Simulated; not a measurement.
Nudged elastic band run: AlClFH$_{2}$

The input (input.yaml):

```yaml
crystal:
  periodic: [false, false, false]
  atoms:
    - { symbol: Al, position_ang: [0.341529, 0.0, -0.03363] }
    - { symbol: H, position_ang: [0.325215, 1.0e-06, 2.697878] }
    - { symbol: Cl, position_ang: [1.72436, 0.0, -1.725505] }
    - { symbol: H, position_ang: [-1.216508, 0.0, -0.477586] }
    - { symbol: F, position_ang: [-0.594396, -1.0e-06, 2.483844] }
magnetization:
  spin_polarized: true
  initial_magnetization: 1
basis:
  gaussian: { orbitals: cc-pVDZ }
hamiltonian:
  xc: revpbe
  dispersion: d4
neb:
  order_check: false
  images: 5
  f_tol: 0.05
  max_iterations: 60
  final_atoms:
    - { symbol: Al, position_ang: [-0.33980595, 0.73713362, -0.04865481] }
    - { symbol: H, position_ang: [0.79855122, -0.27484416, 1.66917809] }
    - { symbol: Cl, position_ang: [1.7087404, -0.26204691, -0.12978748] }
    - { symbol: H, position_ang: [-1.51713523, -0.27402083, -0.52994662] }
    - { symbol: F, position_ang: [-0.07015045, 0.07377828, 1.98421182] }
  initial_path:
    images:
      - { positions_ang: [[0.341529, 0.0, -0.03363], [0.325215, 1.0e-06, 2.697878], [1.72436, 0.0, -1.725505], [-1.216508, 0.0, -0.477586], [-0.594396, -1.0e-06, 2.483844]] }
      - { positions_ang: [[0.2222022, 2.0e-08, -0.02125955], [0.22822458, 6.2e-07, 2.40284243], [1.77716055, 2.0e-08, -1.53872698], [-1.27392797, 8.0e-08, -0.56451511], [-0.37345936, -7.5e-07, 2.66666022]] }
      - { positions_ang: [[0.1028754, 5.0e-08, -0.00888909], [0.13123415, 2.5e-07, 2.10780685], [1.8299611, 5.0e-08, -1.35194897], [-1.33134794, 1.6e-07, -0.65144423], [-0.15252271, -5.1e-07, 2.84947644]] }
      - { positions_ang: [[-0.0164514, 7.0e-08, 0.00348136], [0.03424373, -1.3e-07, 1.81277128], [1.88276165, 7.0e-08, -1.16517095], [-1.38876791, 2.4e-07, -0.73837334], [0.06841393, -2.6e-07, 3.03229266]] }
      - { positions_ang: [[-0.12423625, 0.24571125, -0.01389736], [0.28901289, -0.0916148, 1.76490688], [1.82475457, -0.08734892, -0.82004313], [-1.43155701, -0.09134012, -0.66889777], [0.0222258, 0.02459259, 2.68293238]] }
      - { positions_ang: [[-0.2320211, 0.49142243, -0.03127609], [0.54378206, -0.18322948, 1.71704249], [1.76674749, -0.17469792, -0.4749153], [-1.47434612, -0.18268047, -0.59942219], [-0.02396232, 0.04918544, 2.3335721]] }
      - { positions_ang: [[-0.33980595, 0.73713362, -0.04865481], [0.79855122, -0.27484416, 1.66917809], [1.7087404, -0.26204691, -0.12978748], [-1.51713523, -0.27402083, -0.52994662], [-0.07015045, 0.07377828, 1.98421182]] }
```

Run as:

```bash
$ dft run input.yaml --threads 1 --pin off --max-ram 2048MiB --backend cpu --events-out ev --progress --plain --runs-dir out
```

Output, in part (warnings, iteration lines, the closing report on the highest movable image, with atoms numbered from 0):

```
NEB end point (image 0): max|allowed force component| = 9.890e-3 eV/Å (the criterion of neb.relax_end_points is 1.000e-2)
NEB end point (image 6): max|allowed force component| = 1.209e-2 eV/Å (the criterion of neb.relax_end_points is 1.000e-2)
NEB iter   1: max|band force component| = 4.210e1 eV/Å  barrier→ = 4.7674 eV  barrier← = 5.3141 eV  Δτ_max = 0.1999 Å  (200 SCF iters)
NEB iter   2: max|band force component| = 2.945e0 eV/Å  barrier→ = 0.5954 eV  barrier← = 1.1421 eV  Δτ_max = 0.2000 Å  (159 SCF iters)
NEB iter   3: max|band force component| = 8.272e0 eV/Å  barrier→ = 0.8572 eV  barrier← = 1.4039 eV  Δτ_max = 0.1009 Å  (162 SCF iters)
NEB iter   4: max|band force component| = 1.875e0 eV/Å  barrier→ = 0.3444 eV  barrier← = 0.8911 eV  Δτ_max = 0.1978 Å  (151 SCF iters)
NEB iter   5: max|band force component| = 1.244e0 eV/Å  barrier→ = 0.2349 eV  barrier← = 0.7816 eV  Δτ_max = 0.2000 Å  (162 SCF iters)
NEB iter   6: max|band force component| = 1.077e0 eV/Å  barrier→ = 0.0853 eV  barrier← = 0.6320 eV  Δτ_max = 0.0991 Å  (155 SCF iters)
NEB iter   7: max|band force component| = 1.355e0 eV/Å  barrier→ = 0.0094 eV  barrier← = 0.5561 eV  Δτ_max = 0.0500 Å  (142 SCF iters)
NEB iter   8: max|band force component| = 1.771e0 eV/Å  barrier→ = 0.0857 eV  barrier← = 0.6324 eV  Δτ_max = 0.0250 Å  (141 SCF iters)
NEB iter   9: max|band force component| = 8.498e-1 eV/Å  barrier→ = 0.0035 eV  barrier← = 0.5502 eV  Δτ_max = 0.0509 Å  (139 SCF iters)
NEB iter  10: max|band force component| = 4.130e-1 eV/Å  barrier→ = -0.0472 eV  barrier← = 0.4995 eV  CI = image 3  Δτ_max = 0.1008 Å  (137 SCF iters)
NEB iter  11: max|band force component| = 4.625e-1 eV/Å  barrier→ = -0.1032 eV  barrier← = 0.4436 eV  CI = image 1  Δτ_max = 0.2000 Å  (142 SCF iters)
NEB iter  12: max|band force component| = 2.975e-1 eV/Å  barrier→ = -0.0503 eV  barrier← = 0.4964 eV  CI = image 1  Δτ_max = 0.1979 Å  (146 SCF iters)
NEB iter  13: max|band force component| = 3.132e-1 eV/Å  barrier→ = -0.0442 eV  barrier← = 0.5025 eV  CI = image 1  Δτ_max = 0.1864 Å  (147 SCF iters)
NEB iter  14: max|band force component| = 1.847e-1 eV/Å  barrier→ = -0.0090 eV  barrier← = 0.5377 eV  CI = image 1  Δτ_max = 0.1697 Å  (138 SCF iters)
NEB iter  15: max|band force component| = 1.419e0 eV/Å  barrier→ = -0.0057 eV  barrier← = 0.5410 eV  CI = image 1  Δτ_max = 0.0921 Å  (145 SCF iters)
NEB iter  16: max|band force component| = 1.497e-1 eV/Å  barrier→ = -0.0023 eV  barrier← = 0.5444 eV  CI = image 1  Δτ_max = 0.0707 Å  (135 SCF iters)
NEB iter  17: max|band force component| = 8.725e-2 eV/Å  barrier→ = -0.0013 eV  barrier← = 0.5454 eV  CI = image 1  Δτ_max = 0.0374 Å  (133 SCF iters)
NEB iter  18: max|band force component| = 7.875e-2 eV/Å  barrier→ = -0.0009 eV  barrier← = 0.5458 eV  CI = image 1  Δτ_max = 0.0456 Å  (133 SCF iters)
NEB iter  19: max|band force component| = 1.033e-1 eV/Å  barrier→ = -0.0007 eV  barrier← = 0.5460 eV  CI = image 1  Δτ_max = 0.0688 Å  (132 SCF iters)
NEB iter  20: max|band force component| = 1.212e-1 eV/Å  barrier→ = -0.0018 eV  barrier← = 0.5449 eV  CI = image 1  Δτ_max = 0.0958 Å  (122 SCF iters)
NEB iter  21: max|band force component| = 2.448e-1 eV/Å  barrier→ = -0.0043 eV  barrier← = 0.5424 eV  CI = image 1  Δτ_max = 0.1318 Å  (136 SCF iters)
NEB iter  22: max|band force component| = 1.977e-1 eV/Å  barrier→ = -0.0103 eV  barrier← = 0.5364 eV  CI = image 1  Δτ_max = 0.1791 Å  (138 SCF iters)
NEB iter  23: max|band force component| = 3.833e-1 eV/Å  barrier→ = -0.0106 eV  barrier← = 0.5361 eV  CI = image 1  Δτ_max = 0.1928 Å  (141 SCF iters)
NEB iter  24: max|band force component| = 1.548e-1 eV/Å  barrier→ = -0.0262 eV  barrier← = 0.5205 eV  CI = image 1  Δτ_max = 0.1837 Å  (140 SCF iters)
NEB iter  25: max|band force component| = 2.642e-1 eV/Å  barrier→ = -0.0111 eV  barrier← = 0.5356 eV  CI = image 1  Δτ_max = 0.1953 Å  (137 SCF iters)
NEB iter  26: max|band force component| = 1.039e-1 eV/Å  barrier→ = -0.0174 eV  barrier← = 0.5293 eV  CI = image 1  Δτ_max = 0.1992 Å  (141 SCF iters)
NEB iter  27: max|band force component| = 1.943e-1 eV/Å  barrier→ = -0.0106 eV  barrier← = 0.5361 eV  CI = image 1  Δτ_max = 0.1967 Å  (139 SCF iters)
NEB iter  28: max|band force component| = 1.062e-1 eV/Å  barrier→ = -0.0215 eV  barrier← = 0.5252 eV  CI = image 1  Δτ_max = 0.1784 Å  (136 SCF iters)
NEB iter  29: max|band force component| = 1.239e-1 eV/Å  barrier→ = -0.0100 eV  barrier← = 0.5367 eV  CI = image 1  Δτ_max = 0.1968 Å  (135 SCF iters)
NEB iter  30: max|band force component| = 7.648e-2 eV/Å  barrier→ = -0.0163 eV  barrier← = 0.5304 eV  CI = image 1  Δτ_max = 0.1968 Å  (136 SCF iters)
NEB iter  31: max|band force component| = 2.222e-1 eV/Å  barrier→ = -0.0176 eV  barrier← = 0.5291 eV  CI = image 1  Δτ_max = 0.0993 Å  (138 SCF iters)
NEB iter  32: max|band force component| = 1.036e-1 eV/Å  barrier→ = -0.0184 eV  barrier← = 0.5283 eV  CI = image 1  Δτ_max = 0.1098 Å  (136 SCF iters)
NEB iter  33: max|band force component| = 6.464e-2 eV/Å  barrier→ = -0.0026 eV  barrier← = 0.5441 eV  CI = image 1  Δτ_max = 0.1403 Å  (136 SCF iters)
NEB iter  34: max|band force component| = 9.272e-2 eV/Å  barrier→ = -0.0058 eV  barrier← = 0.5409 eV  CI = image 1  Δτ_max = 0.1942 Å  (134 SCF iters)
NEB iter  35: max|band force component| = 1.693e-1 eV/Å  barrier→ = -0.0056 eV  barrier← = 0.5411 eV  CI = image 1  Δτ_max = 0.1967 Å  (133 SCF iters)
NEB iter  36: max|band force component| = 8.600e-2 eV/Å  barrier→ = -0.0164 eV  barrier← = 0.5304 eV  CI = image 1  Δτ_max = 0.1729 Å  (137 SCF iters)
NEB iter  37: max|band force component| = 1.244e-1 eV/Å  barrier→ = -0.0066 eV  barrier← = 0.5401 eV  CI = image 1  Δτ_max = 0.1966 Å  (138 SCF iters)
NEB iter  38: max|band force component| = 8.481e-2 eV/Å  barrier→ = -0.0155 eV  barrier← = 0.5313 eV  CI = image 1  Δτ_max = 0.1984 Å  (136 SCF iters)
NEB iter  39: max|band force component| = 1.824e-1 eV/Å  barrier→ = -0.0164 eV  barrier← = 0.5303 eV  CI = image 1  Δτ_max = 0.1956 Å  (141 SCF iters)
NEB iter  40: max|band force component| = 9.261e-2 eV/Å  barrier→ = -0.0197 eV  barrier← = 0.5270 eV  CI = image 1  Δτ_max = 0.1974 Å  (139 SCF iters)
NEB iter  41: max|band force component| = 1.714e-1 eV/Å  barrier→ = -0.0171 eV  barrier← = 0.5296 eV  CI = image 1  Δτ_max = 0.1958 Å  (142 SCF iters)
NEB iter  42: max|band force component| = 1.085e-1 eV/Å  barrier→ = -0.0226 eV  barrier← = 0.5241 eV  CI = image 1  Δτ_max = 0.1997 Å  (140 SCF iters)
NEB iter  43: max|band force component| = 1.087e-1 eV/Å  barrier→ = -0.0106 eV  barrier← = 0.5361 eV  CI = image 1  Δτ_max = 0.1973 Å  (136 SCF iters)
NEB iter  44: max|band force component| = 8.110e-2 eV/Å  barrier→ = -0.0182 eV  barrier← = 0.5285 eV  CI = image 1  Δτ_max = 0.1974 Å  (133 SCF iters)
NEB iter  45: max|band force component| = 1.708e-1 eV/Å  barrier→ = -0.0133 eV  barrier← = 0.5334 eV  CI = image 1  Δτ_max = 0.1948 Å  (139 SCF iters)
NEB iter  46: max|band force component| = 1.144e-1 eV/Å  barrier→ = -0.0197 eV  barrier← = 0.5270 eV  CI = image 1  Δτ_max = 0.1989 Å  (140 SCF iters)
NEB iter  47: max|band force component| = 1.529e-1 eV/Å  barrier→ = -0.0119 eV  barrier← = 0.5348 eV  CI = image 1  Δτ_max = 0.1965 Å  (137 SCF iters)
NEB iter  48: max|band force component| = 9.483e-2 eV/Å  barrier→ = -0.0212 eV  barrier← = 0.5255 eV  CI = image 1  Δτ_max = 0.1982 Å  (138 SCF iters)
NEB iter  49: max|band force component| = 1.249e-1 eV/Å  barrier→ = -0.0101 eV  barrier← = 0.5366 eV  CI = image 1  Δτ_max = 0.1960 Å  (137 SCF iters)
NEB iter  50: max|band force component| = 9.739e-2 eV/Å  barrier→ = -0.0168 eV  barrier← = 0.5299 eV  CI = image 1  Δτ_max = 0.1972 Å  (139 SCF iters)
NEB iter  51: max|band force component| = 1.717e-1 eV/Å  barrier→ = -0.0124 eV  barrier← = 0.5344 eV  CI = image 1  Δτ_max = 0.1960 Å  (138 SCF iters)
NEB iter  52: max|band force component| = 9.164e-2 eV/Å  barrier→ = -0.0193 eV  barrier← = 0.5274 eV  CI = image 1  Δτ_max = 0.1989 Å  (140 SCF iters)
NEB iter  53: max|band force component| = 9.310e-2 eV/Å  barrier→ = -0.0095 eV  barrier← = 0.5372 eV  CI = image 1  Δτ_max = 0.1963 Å  (139 SCF iters)
NEB iter  54: max|band force component| = 1.053e-1 eV/Å  barrier→ = -0.0238 eV  barrier← = 0.5229 eV  CI = image 1  Δτ_max = 0.1572 Å  (138 SCF iters)
NEB iter  55: max|band force component| = 8.495e-2 eV/Å  barrier→ = -0.0091 eV  barrier← = 0.5376 eV  CI = image 1  Δτ_max = 0.1471 Å  (133 SCF iters)
NEB iter  56: max|band force component| = 6.057e-2 eV/Å  barrier→ = -0.0063 eV  barrier← = 0.5404 eV  CI = image 1  Δτ_max = 0.1450 Å  (132 SCF iters)
NEB iter  57: max|band force component| = 7.360e-2 eV/Å  barrier→ = -0.0039 eV  barrier← = 0.5429 eV  CI = image 1  Δτ_max = 0.1264 Å  (137 SCF iters)
NEB iter  58: max|band force component| = 5.144e-2 eV/Å  barrier→ = -0.0038 eV  barrier← = 0.5429 eV  CI = image 1  Δτ_max = 0.1234 Å  (133 SCF iters)
NEB iter  59: max|band force component| = 7.890e-2 eV/Å  barrier→ = -0.0029 eV  barrier← = 0.5439 eV  CI = image 1  Δτ_max = 0.1193 Å  (134 SCF iters)
NEB iter  60: max|band force component| = 4.650e-2 eV/Å  barrier→ = -0.0034 eV  barrier← = 0.5433 eV  CI = image 1  Δτ_max = 0.0000 Å  (270 SCF iters)
Total energy: -21865.01622949 eV, -803.5245257936 hartree
Atom 0 at     0.322927     0.043485    -0.028616 Å, force    -0.007841     0.067706     0.019353 eV/Å
Atom 1 at     0.325828     0.168331     2.643419 Å, force    -0.045226    -0.009431     0.000463 eV/Å
Atom 2 at     1.735000    -0.052046    -1.689771 Å, force     0.013929    -0.031643    -0.016712 eV/Å
Atom 3 at    -1.226132    -0.083798    -0.481504 Å, force    -0.008465    -0.014098    -0.001685 eV/Å
Atom 4 at    -0.577422    -0.075973     2.501472 Å, force     0.047603    -0.012533    -0.001418 eV/Å
Dipole moment:     0.025483     0.077050     0.540318 e Å
```

The run converged. The highest image is an end point: on this band no image between the ends rises above it.

Final band:

```tsv
image	path coordinate (Å)	energy (eV)
0	0.00	0.000
1	0.17	-0.003
2	0.76	-0.121
3	1.34	-0.290
4	1.92	-0.353
5	2.51	-0.443
6	3.09	-0.547
```

Time of the run: 9.8 min on 1 thread of Arm Neoverse V2, with other jobs on the host, peak memory 0.13 GiB.
